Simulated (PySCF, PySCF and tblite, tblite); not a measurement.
# C3H7NO: a scan of pseudorotation, part 3 of 4

PySCF and tblite. Atoms count from 0. The steps go on from the part before.

## 16. Couplings, coordinate held at 143.9: B3LYP/6-31G*+pcJ-1

What the job is given:

```
{"job": {"kind": "j", "xc": "B3LYP", "basis": {"default": "6-31G*", "H": "pcJ-1"}, "nuclei": ["H"], "every": 2, "pop": false}, "charge": 0, "multiplicity": 1}
C     -0.646784     0.878795    -0.135475
C     -1.013517    -0.611875    -0.176798
O      0.178134    -1.229256    -0.609675
C      1.232232    -0.511835    -0.024112
N      0.788778     0.871864     0.142458
H     -0.804269     1.332312    -1.119430
H     -1.213116     1.436971     0.609132
H     -1.801295    -0.857348    -0.886911
H     -1.293325    -0.973912     0.824749
H      1.521797    -0.964955     0.942023
H      2.085815    -0.564101    -0.709538
H      0.983646     1.194654     1.082332
```

Log:

```text
coarse grid: 9752 points
cycle   1  E = -248.4453215586  dE =  6.690e-01  |g| = 6.146e-01  |ddm| = 2.940e+00
cycle   2  E = -248.3534955558  dE =  9.183e-02  |g| = 9.311e-01  |ddm| = 1.352e+00
cycle   3  E = -248.5204803882  dE = -1.670e-01  |g| = 8.317e-02  |ddm| = 8.708e-01
cycle   4  E = -248.5215766913  dE = -1.096e-03  |g| = 3.996e-02  |ddm| = 9.330e-02
cycle   5  E = -248.5219107027  dE = -3.340e-04  |g| = 8.973e-03  |ddm| = 3.865e-02
cycle   6  E = -248.5219263021  dE = -1.560e-05  |g| = 2.343e-03  |ddm| = 8.266e-03
cycle   7  E = -248.5219275528  dE = -1.251e-06  |g| = 3.274e-04  |ddm| = 2.069e-03
final grid: 93432 points
cycle   8  E = -248.4817411494  dE = -2.681e-05  |g| = 6.516e-03  |ddm| = 1.968e-02
cycle   9  E = -248.4817351089  dE =  6.041e-06  |g| = 8.448e-03  |ddm| = 1.185e-02
cycle  10  E = -248.4817514099  dE = -1.630e-05  |g| = 8.803e-04  |ddm| = 6.630e-03
cycle  11  E = -248.4817515530  dE = -1.431e-07  |g| = 2.362e-04  |ddm| = 8.981e-04
cycle  12  E = -248.4817515636  dE = -1.063e-08  |g| = 2.887e-05  |ddm| = 2.049e-04
cycle  13  E = -248.4817515638  dE = -1.644e-10  |g| = 8.751e-06  |ddm| = 3.171e-05
converged SCF energy = -248.4817515638

Indirect spin-spin couplings (Hz)
  i      j    bonds     total        FC       PSO       DSO        SD
  5 H    6 H    2    -10.360    -9.928     1.851    -2.283         -
  5 H    7 H    3      6.770     6.650    -0.045     0.165         -
  5 H    8 H    3     10.432    11.322     1.748    -2.639         -
  5 H    9 H    4     -0.273     0.462     1.610    -2.345         -
  5 H   10 H    4     -0.547    -0.181     0.670    -1.035         -
  5 H   11 H    3      8.023     8.974     2.077    -3.028         -
  6 H    7 H    3      0.229     0.686     0.970    -1.427         -
  6 H    8 H    3      6.484     6.363    -0.054     0.175         -
  6 H    9 H    4     -0.918    -0.481     0.880    -1.317         -
  6 H   10 H    4     -1.035    -0.312     1.573    -2.296         -
  6 H   11 H    3     10.897    10.669    -0.089     0.317         -
  7 H    8 H    2     -8.314    -7.861     1.775    -2.229         -
  7 H    9 H    4     -1.511    -0.755     1.522    -2.278         -
  7 H   10 H    4     -1.347    -0.683     1.442    -2.106         -
  7 H   11 H    4     -1.243    -0.456     1.647    -2.434         -
  8 H    9 H    4      0.279     0.198    -0.303     0.385         -
  8 H   10 H    4     -1.415    -0.644     1.584    -2.356         -
  8 H   11 H    4     -0.381    -0.167     0.266    -0.480         -
  9 H   10 H    2     -2.935    -2.537     1.675    -2.073         -
  9 H   11 H    3      9.865     9.606    -0.299     0.558         -
 10 H   11 H    3      2.746     3.499     1.631    -2.384         -
```

Wall time 6.9 s (1 thread of AMD EPYC 7B13, shared host); peak memory 0.67 GiB.

Key values: HOMO -6.06 eV, LUMO 1.05 eV; dipole 1.97 D.

## 17. Couplings, coordinate held at 216: B3LYP/6-31G*+pcJ-1

What the job is given:

```
{"job": {"kind": "j", "xc": "B3LYP", "basis": {"default": "6-31G*", "H": "pcJ-1"}, "nuclei": ["H"], "every": 2, "pop": false}, "charge": 0, "multiplicity": 1}
C     -0.653185     0.814523     0.032809
C     -1.025802    -0.642401    -0.294717
O      0.202743    -1.344422    -0.406030
C      1.211518    -0.512863     0.092497
N      0.776086     0.827152    -0.235297
H     -1.158191     1.531705    -0.615274
H     -0.899875     1.044524     1.080677
H     -1.547609    -0.734776    -1.250071
H     -1.643677    -1.088117     0.494187
H      1.334152    -0.674228     1.187874
H      2.148567    -0.758592    -0.414171
H      1.274616     1.542037     0.279641
```

Log:

```text
coarse grid: 9752 points
cycle   1  E = -248.4420669871  dE =  6.843e-01  |g| = 6.210e-01  |ddm| = 2.942e+00
cycle   2  E = -248.3485577173  dE =  9.351e-02  |g| = 9.400e-01  |ddm| = 1.357e+00
cycle   3  E = -248.5190540275  dE = -1.705e-01  |g| = 7.650e-02  |ddm| = 8.759e-01
cycle   4  E = -248.5199471193  dE = -8.931e-04  |g| = 3.852e-02  |ddm| = 8.469e-02
cycle   5  E = -248.5202623026  dE = -3.152e-04  |g| = 8.746e-03  |ddm| = 3.744e-02
cycle   6  E = -248.5202771938  dE = -1.489e-05  |g| = 2.139e-03  |ddm| = 7.814e-03
cycle   7  E = -248.5202781978  dE = -1.004e-06  |g| = 3.745e-04  |ddm| = 1.820e-03
final grid: 93432 points
cycle   8  E = -248.4803469231  dE = -2.520e-05  |g| = 6.278e-03  |ddm| = 1.705e-02
cycle   9  E = -248.4803410436  dE =  5.879e-06  |g| = 8.189e-03  |ddm| = 1.160e-02
cycle  10  E = -248.4803564681  dE = -1.542e-05  |g| = 8.082e-04  |ddm| = 6.484e-03
cycle  11  E = -248.4803565867  dE = -1.186e-07  |g| = 2.362e-04  |ddm| = 8.328e-04
cycle  12  E = -248.4803565972  dE = -1.056e-08  |g| = 2.765e-05  |ddm| = 1.995e-04
cycle  13  E = -248.4803565974  dE = -1.450e-10  |g| = 8.889e-06  |ddm| = 2.934e-05
converged SCF energy = -248.4803565974

Indirect spin-spin couplings (Hz)
  i      j    bonds     total        FC       PSO       DSO        SD
  5 H    6 H    2     -7.253    -6.844     1.833    -2.242         -
  5 H    7 H    3      9.345     9.171    -0.167     0.341         -
  5 H    8 H    3      2.482     3.073     1.225    -1.817         -
  5 H    9 H    4     -1.272    -0.578     1.478    -2.171         -
  5 H   10 H    4     -1.155    -0.516     1.416    -2.055         -
  5 H   11 H    3     -0.884    -0.410     1.168    -1.641         -
  6 H    7 H    3      7.713     8.497     1.536    -2.320         -
  6 H    8 H    3     10.941    10.703    -0.316     0.554         -
  6 H    9 H    4      0.510     0.388    -0.366     0.488         -
  6 H   10 H    4     -1.367    -0.651     1.452    -2.168         -
  6 H   11 H    3      6.457     6.447     0.249    -0.239         -
  7 H    8 H    2     -7.810    -7.370     1.784    -2.224         -
  7 H    9 H    4     -0.856    -0.085     1.647    -2.419         -
  7 H   10 H    4     -1.269    -0.659     1.271    -1.881         -
  7 H   11 H    4     -1.352    -0.581     1.722    -2.493         -
  8 H    9 H    4      0.326     0.453     0.152    -0.279         -
  8 H   10 H    4     -1.283    -0.518     1.601    -2.366         -
  8 H   11 H    4     -0.828    -0.167     1.482    -2.144         -
  9 H   10 H    2     -1.484    -1.083     1.655    -2.055         -
  9 H   11 H    3      2.636     2.659     0.316    -0.339         -
 10 H   11 H    3     -0.678    -0.288     1.004    -1.394         -
```

Wall time 7 s (1 thread of AMD EPYC 7B13, shared host); peak memory 0.66 GiB.

In short: HOMO -6.11 eV, LUMO 1.13 eV; dipole 2.05 D.

## 18. Couplings, coordinate held at 288.1: B3LYP/6-31G*+pcJ-1

What the job is given:

```
{"job": {"kind": "j", "xc": "B3LYP", "basis": {"default": "6-31G*", "H": "pcJ-1"}, "nuclei": ["H"], "every": 2, "pop": false}, "charge": 0, "multiplicity": 1}
C     -0.698121     0.814572     0.072255
C     -1.022316    -0.634259    -0.283070
O      0.090830    -1.357445     0.200910
C      1.215899    -0.516529     0.098942
N      0.735435     0.831836    -0.177044
H     -1.199500     1.533793    -0.575674
H     -0.964006     1.020125     1.119872
H     -1.106257    -0.749800    -1.371933
H     -1.916523    -1.024008     0.202243
H      1.788468    -0.606162     1.035160
H      1.857726    -0.837787    -0.738199
H      1.220117     1.530249     0.371859
```

Log:

```text
coarse grid: 9752 points
cycle   1  E = -248.4450470992  dE =  6.779e-01  |g| = 6.121e-01  |ddm| = 2.938e+00
cycle   2  E = -248.3619616449  dE =  8.309e-02  |g| = 9.079e-01  |ddm| = 1.286e+00
cycle   3  E = -248.5194399439  dE = -1.575e-01  |g| = 7.977e-02  |ddm| = 8.186e-01
cycle   4  E = -248.5204494062  dE = -1.009e-03  |g| = 3.841e-02  |ddm| = 8.795e-02
cycle   5  E = -248.5207595667  dE = -3.102e-04  |g| = 8.492e-03  |ddm| = 3.685e-02
cycle   6  E = -248.5207735421  dE = -1.398e-05  |g| = 2.113e-03  |ddm| = 7.594e-03
cycle   7  E = -248.5207745224  dE = -9.803e-07  |g| = 3.435e-04  |ddm| = 1.801e-03
final grid: 93432 points
cycle   8  E = -248.4809404466  dE = -2.613e-05  |g| = 6.206e-03  |ddm| = 1.725e-02
cycle   9  E = -248.4809350745  dE =  5.372e-06  |g| = 7.996e-03  |ddm| = 1.149e-02
cycle  10  E = -248.4809498342  dE = -1.476e-05  |g| = 8.300e-04  |ddm| = 6.414e-03
cycle  11  E = -248.4809499586  dE = -1.244e-07  |g| = 2.475e-04  |ddm| = 8.649e-04
cycle  12  E = -248.4809499702  dE = -1.153e-08  |g| = 2.812e-05  |ddm| = 2.073e-04
cycle  13  E = -248.4809499703  dE = -1.606e-10  |g| = 6.314e-06  |ddm| = 2.923e-05
converged SCF energy = -248.4809499703

Indirect spin-spin couplings (Hz)
  i      j    bonds     total        FC       PSO       DSO        SD
  5 H    6 H    2     -6.784    -6.363     1.846    -2.267         -
  5 H    7 H    3      5.238     5.134    -0.020     0.124         -
  5 H    8 H    3     -0.205     0.207     0.915    -1.328         -
  5 H    9 H    4     -0.836    -0.131     1.524    -2.229         -
  5 H   10 H    4     -1.401    -0.853     1.191    -1.740         -
  5 H   11 H    3     -0.825    -0.340     1.195    -1.680         -
  6 H    7 H    3     10.164    11.085     1.788    -2.709         -
  6 H    8 H    3      6.189     6.109    -0.009     0.089         -
  6 H   10 H    4     -0.217     0.513     1.580    -2.310         -
  6 H   11 H    3      7.558     7.552     0.189    -0.183         -
  7 H    8 H    2     -7.852    -7.377     1.794    -2.269         -
  7 H    9 H    4     -0.741     0.043     1.642    -2.426         -
  7 H   10 H    4      0.360     0.454     0.075    -0.168         -
  7 H   11 H    4     -1.204    -0.437     1.751    -2.518         -
  8 H    9 H    4     -1.350    -0.735     1.294    -1.909         -
  8 H   10 H    4     -1.138    -0.384     1.587    -2.341         -
  8 H   11 H    4      0.608     1.328     1.628    -2.349         -
  9 H   10 H    2     -1.367    -0.981     1.674    -2.060         -
  9 H   11 H    3      7.789     7.633    -0.015     0.172         -
 10 H   11 H    3      1.223     1.880     1.501    -2.157         -
```

Wall time 7.1 s (1 thread of AMD EPYC 7B13, shared host); peak memory 0.66 GiB.

In short: HOMO -5.98 eV, LUMO 1.16 eV; dipole 1.57 D.

## 19. Couplings, coordinate held at 36: B3LYP/6-31G*+pcJ-1

What the job is given:

```
{"job": {"kind": "j", "xc": "B3LYP", "basis": {"default": "6-31G*", "H": "pcJ-1"}, "nuclei": ["H"], "every": 2, "pop": false}, "charge": 0, "multiplicity": 1}
C     -0.560777     0.881441    -0.138035
C     -1.033592    -0.596593    -0.111873
O      0.139921    -1.355752     0.118530
C      1.240001    -0.471169    -0.040309
N      0.800608     0.836306     0.375530
H     -0.524451     1.247396    -1.167666
H     -1.190139     1.542368     0.453690
H     -1.495781    -0.889344    -1.060881
H     -1.735281    -0.797958     0.703377
H      2.076417    -0.846675     0.549480
H      1.528241    -0.418473    -1.102318
H      0.786767     0.883748     1.390766
```

Log:

```text
coarse grid: 9752 points
cycle   1  E = -248.4498945606  dE =  6.620e-01  |g| = 6.179e-01  |ddm| = 2.930e+00
cycle   2  E = -248.3645804771  dE =  8.531e-02  |g| = 9.203e-01  |ddm| = 1.287e+00
cycle   3  E = -248.5247929469  dE = -1.602e-01  |g| = 8.886e-02  |ddm| = 8.209e-01
cycle   4  E = -248.5261251814  dE = -1.332e-03  |g| = 4.029e-02  |ddm| = 1.004e-01
cycle   5  E = -248.5264633946  dE = -3.382e-04  |g| = 9.023e-03  |ddm| = 3.866e-02
cycle   6  E = -248.5264789762  dE = -1.558e-05  |g| = 2.710e-03  |ddm| = 8.672e-03
cycle   7  E = -248.5264806468  dE = -1.671e-06  |g| = 2.473e-04  |ddm| = 2.313e-03
final grid: 93432 points
cycle   8  E = -248.4869056538  dE = -2.631e-05  |g| = 6.346e-03  |ddm| = 1.701e-02
cycle   9  E = -248.4868996043  dE =  6.049e-06  |g| = 8.357e-03  |ddm| = 1.172e-02
cycle  10  E = -248.4869153627  dE = -1.576e-05  |g| = 9.939e-04  |ddm| = 6.587e-03
cycle  11  E = -248.4869155479  dE = -1.852e-07  |g| = 2.529e-04  |ddm| = 9.944e-04
cycle  12  E = -248.4869155601  dE = -1.225e-08  |g| = 3.027e-05  |ddm| = 2.195e-04
cycle  13  E = -248.4869155603  dE = -1.722e-10  |g| = 1.166e-05  |ddm| = 3.608e-05
converged SCF energy = -248.4869155603

Indirect spin-spin couplings (Hz)
  i      j    bonds     total        FC       PSO       DSO        SD
  5 H    6 H    2    -12.516   -12.077     1.845    -2.285         -
  5 H    7 H    3     10.082     9.841    -0.271     0.512         -
  5 H    8 H    3      8.301     9.108     1.574    -2.381         -
  5 H    9 H    4     -1.248    -0.514     1.433    -2.167         -
  5 H   11 H    3     13.186    14.290     2.353    -3.458         -
  6 H    7 H    3      2.158     2.722     1.167    -1.731         -
  6 H    8 H    3      8.282     8.124    -0.103     0.262         -
  6 H    9 H    4      0.391     1.057     1.476    -2.142         -
  6 H   10 H    4     -0.979    -0.266     1.461    -2.174         -
  6 H   11 H    3      8.140     8.002     0.012     0.125         -
  7 H    8 H    2     -7.368    -6.937     1.785    -2.217         -
  7 H    9 H    4     -1.327    -0.566     1.577    -2.338         -
  7 H   10 H    4      0.372     0.480     0.137    -0.245         -
  7 H   11 H    4     -1.040    -0.264     1.649    -2.425         -
  8 H    9 H    4     -1.203    -0.582     1.287    -1.908         -
  8 H   10 H    4     -0.897    -0.128     1.649    -2.418         -
  8 H   11 H    4     -0.330    -0.185     0.107    -0.251         -
  9 H   10 H    2     -7.699    -7.266     1.707    -2.140         -
  9 H   11 H    3      6.819     6.820     0.051    -0.052         -
 10 H   11 H    3     14.002    15.231     2.350    -3.578         -
```

It took 7 s on 1 thread of AMD EPYC 7B13, shared host; peak memory 0.67 GiB.

This run: HOMO -6.62 eV, LUMO 1.10 eV; dipole 1.21 D.

## 20. Couplings, coordinate held at 107.8: B3LYP/6-31G*+pcJ-1

What the job is given:

```
{"job": {"kind": "j", "xc": "B3LYP", "basis": {"default": "6-31G*", "H": "pcJ-1"}, "nuclei": ["H"], "every": 2, "pop": false}, "charge": 0, "multiplicity": 1}
C     -0.606693     0.883075    -0.181961
C     -1.033448    -0.589800    -0.126652
O      0.149789    -1.277016    -0.470196
C      1.249725    -0.478036    -0.053098
N      0.764542     0.842696     0.311260
H     -0.587942     1.224655    -1.220777
H     -1.228657     1.549039     0.410976
H     -1.805177    -0.859237    -0.846723
H     -1.362456    -0.866066     0.887045
H      1.781274    -0.955220     0.780504
H      1.933129    -0.401872    -0.909931
H      0.762136     0.941268     1.321769
```

Log:

```text
coarse grid: 9752 points
cycle   1  E = -248.4474207657  dE =  6.633e-01  |g| = 6.184e-01  |ddm| = 2.929e+00
cycle   2  E = -248.3570626244  dE =  9.036e-02  |g| = 9.319e-01  |ddm| = 1.347e+00
cycle   3  E = -248.5230749455  dE = -1.660e-01  |g| = 8.583e-02  |ddm| = 8.645e-01
cycle   4  E = -248.5242750570  dE = -1.200e-03  |g| = 4.063e-02  |ddm| = 9.769e-02
cycle   5  E = -248.5246201582  dE = -3.451e-04  |g| = 9.180e-03  |ddm| = 3.949e-02
cycle   6  E = -248.5246364173  dE = -1.626e-05  |g| = 2.580e-03  |ddm| = 8.635e-03
cycle   7  E = -248.5246379414  dE = -1.524e-06  |g| = 2.775e-04  |ddm| = 2.232e-03
final grid: 93432 points
cycle   8  E = -248.4847709040  dE = -2.549e-05  |g| = 6.509e-03  |ddm| = 1.680e-02
cycle   9  E = -248.4847642513  dE =  6.653e-06  |g| = 8.672e-03  |ddm| = 1.185e-02
cycle  10  E = -248.4847809569  dE = -1.671e-05  |g| = 9.890e-04  |ddm| = 6.746e-03
cycle  11  E = -248.4847811433  dE = -1.864e-07  |g| = 2.403e-04  |ddm| = 9.999e-04
cycle  12  E = -248.4847811545  dE = -1.124e-08  |g| = 2.981e-05  |ddm| = 2.160e-04
cycle  13  E = -248.4847811547  dE = -1.665e-10  |g| = 1.094e-05  |ddm| = 3.216e-05
converged SCF energy = -248.4847811547

Indirect spin-spin couplings (Hz)
  i      j    bonds     total        FC       PSO       DSO        SD
  5 H    6 H    2    -11.846   -11.390     1.858    -2.314         -
  5 H    7 H    3      5.826     5.743     0.027     0.057         -
  5 H    8 H    3     10.232    11.161     1.802    -2.731         -
  5 H    9 H    4     -1.163    -0.409     1.561    -2.315         -
  5 H   11 H    3     13.274    14.352     2.347    -3.425         -
  6 H    7 H    3     -0.087     0.323     0.893    -1.303         -
  6 H    8 H    3      4.631     4.570     0.073    -0.012         -
  6 H    9 H    4     -0.903    -0.316     1.286    -1.873         -
  6 H   10 H    4     -1.384    -0.673     1.505    -2.215         -
  6 H   11 H    3      7.920     7.754    -0.002     0.168         -
  7 H    8 H    2     -7.706    -7.256     1.774    -2.224         -
  7 H    9 H    4     -1.269    -0.508     1.598    -2.358         -
  7 H   10 H    4     -1.478    -0.895     1.226    -1.810         -
  7 H   11 H    4     -1.221    -0.455     1.530    -2.296         -
  8 H   10 H    4     -0.563     0.212     1.665    -2.440         -
  9 H   10 H    2     -5.654    -5.254     1.693    -2.093         -
  9 H   11 H    3     11.110    10.896    -0.336     0.551         -
 10 H   11 H    3      9.337    10.375     2.050    -3.088         -
```

It took 7 s on 1 thread of AMD EPYC 7B13, shared host; peak memory 0.67 GiB.

Key values: HOMO -6.41 eV, LUMO 1.03 eV; dipole 1.72 D.

## 21. Couplings, coordinate held at 180: B3LYP/6-31G*+pcJ-1

What the job is given:

```
{"job": {"kind": "j", "xc": "B3LYP", "basis": {"default": "6-31G*", "H": "pcJ-1"}, "nuclei": ["H"], "every": 2, "pop": false}, "charge": 0, "multiplicity": 1}
C     -0.660309     0.851964    -0.053681
C     -1.006500    -0.637805    -0.242694
O      0.209749    -1.256409    -0.606196
C      1.214262    -0.528977     0.033495
N      0.800601     0.861032    -0.064674
H     -1.019849     1.456296    -0.890978
H     -1.092484     1.243320     0.873328
H     -1.725963    -0.821058    -1.039743
H     -1.385812    -1.069449     0.695463
H      1.328117    -0.867094     1.087273
H      2.154161    -0.694327    -0.500162
H      1.200539     1.433314     0.667304
```

Log:

```text
coarse grid: 9752 points
cycle   1  E = -248.4420747867  dE =  6.813e-01  |g| = 6.177e-01  |ddm| = 2.950e+00
cycle   2  E = -248.3479964258  dE =  9.408e-02  |g| = 9.383e-01  |ddm| = 1.356e+00
cycle   3  E = -248.5181780834  dE = -1.702e-01  |g| = 8.023e-02  |ddm| = 8.835e-01
cycle   4  E = -248.5191739857  dE = -9.959e-04  |g| = 3.940e-02  |ddm| = 8.793e-02
cycle   5  E = -248.5195007642  dE = -3.268e-04  |g| = 8.772e-03  |ddm| = 3.765e-02
cycle   6  E = -248.5195157430  dE = -1.498e-05  |g| = 2.134e-03  |ddm| = 7.827e-03
cycle   7  E = -248.5195167597  dE = -1.017e-06  |g| = 3.689e-04  |ddm| = 1.866e-03
final grid: 93432 points
cycle   8  E = -248.4797119284  dE = -2.635e-05  |g| = 6.335e-03  |ddm| = 1.882e-02
cycle   9  E = -248.4797061340  dE =  5.794e-06  |g| = 8.226e-03  |ddm| = 1.180e-02
cycle  10  E = -248.4797217567  dE = -1.562e-05  |g| = 8.184e-04  |ddm| = 6.513e-03
cycle  11  E = -248.4797218780  dE = -1.213e-07  |g| = 2.487e-04  |ddm| = 8.476e-04
cycle  12  E = -248.4797218897  dE = -1.170e-08  |g| = 3.009e-05  |ddm| = 2.141e-04
cycle  13  E = -248.4797218899  dE = -1.717e-10  |g| = 1.025e-05  |ddm| = 3.083e-05
converged SCF energy = -248.4797218899

Indirect spin-spin couplings (Hz)
  i      j    bonds     total        FC       PSO       DSO        SD
  5 H    6 H    2     -7.481    -7.071     1.845    -2.255         -
  5 H    7 H    3      9.366     9.196    -0.162     0.331         -
  5 H    8 H    3      8.175     8.957     1.559    -2.341         -
  5 H    9 H    4     -0.490     0.220     1.575    -2.285         -
  5 H   10 H    4     -1.422    -0.861     1.176    -1.737         -
  5 H   11 H    3      0.783     1.487     1.593    -2.296         -
  6 H    7 H    3      2.325     2.917     1.202    -1.794         -
  6 H    8 H    3     10.379    10.141    -0.297     0.534         -
  6 H    9 H    4      0.172     0.337     0.254    -0.419         -
  6 H   10 H    4     -1.000    -0.279     1.531    -2.253         -
  6 H   11 H    3     10.221    10.067     0.042     0.112         -
  7 H    8 H    2     -8.598    -8.151     1.776    -2.223         -
  7 H    9 H    4     -1.449    -0.683     1.542    -2.307         -
  7 H   10 H    4     -1.002    -0.320     1.477    -2.159         -
  7 H   11 H    4     -1.124    -0.335     1.763    -2.551         -
  8 H    9 H    4      0.300     0.162    -0.418     0.556         -
  8 H   10 H    4     -1.542    -0.780     1.533    -2.295         -
  8 H   11 H    4     -0.894    -0.389     1.008    -1.513         -
  9 H   10 H    2     -1.694    -1.292     1.659    -2.060         -
  9 H   11 H    3      4.926     4.846     0.111    -0.031         -
 10 H   11 H    3     -0.492    -0.015     1.188    -1.665         -
```

Wall time 6.8 s (1 thread of AMD EPYC 7B13, shared host); peak memory 0.67 GiB.

In short: HOMO -5.95 eV, LUMO 1.11 eV; dipole 2.03 D.

(Part 3 of 4 ends here.)
